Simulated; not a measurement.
Ideal-gas functions of BH$_{5}$S, SMILES `[BH3-][SH2+]` at 600 K and 1 bar, from a frequency run at PBE0-D4/def2-TZVP.

Molar mass 47.92 g/mol, point group Cs (symmetry number 1), electronic degeneracy 1, moments of inertia 7.503, 45.364, 45.791 u Å². Harmonic wavenumbers (cm⁻¹, unscaled): 248, 433, 492, 563, 869, 942, 1103, 1148, 1156, 1215, 2471, 2550, 2580, 2685, 2697.

Use S(trans) = R[1.5 ln M + 2.5 ln T − 1.1517]; rotational temperatures θ = 24.2544 K / I; S(rot) = R[ln(√π/σ · √(T³/θAθBθC)) + 1.5]; for each mode x = 1.438777 ν̃/T, S = R[x/(eˣ − 1) − ln(1 − e⁻ˣ)] and H = RT x/(eˣ − 1); 1 cm⁻¹ = 0.0119627 kJ/mol; R = 8.31446 J/(mol·K).

Problem. By hand: the entropy, in J/(mol·K).

Solution. Translation 171.7. Rotation: θ = 3.2326, 0.5347, 0.5297 K, giving 97.4. Vibration, mode by mode: 12.76, 8.37, 7.41, 6.42, 3.57, 3.11, 2.29, 2.11, 2.07, 1.85, 0.15, 0.13, 0.12, 0.10, 0.10, in all 50.6. Electronic 0.0. Sum 319.7 J/(mol·K).

Problem. By hand: H − E and G − E in kJ/mol, counted from the electronic energy.

Solution. Zero-point energy ½ × 21152 × 0.0119627 = 126.5; thermal vibration 18.3; translation, rotation and pV give 4 RT = 20.0. H − E = 164.8 kJ/mol, and G − E = 164.8 − 600 × 319.7/1000 = -27.0 kJ/mol.

Vibration gives 16 % of the entropy.

Wall times of runs on this molecule (7 atoms): PBE0-D4/def2-TZVP relaxation, 7 s; PBE0-D4/def2-TZVP vibrational analysis, 32 s. They ran on 2 threads (processor not recorded). The program was a development build.
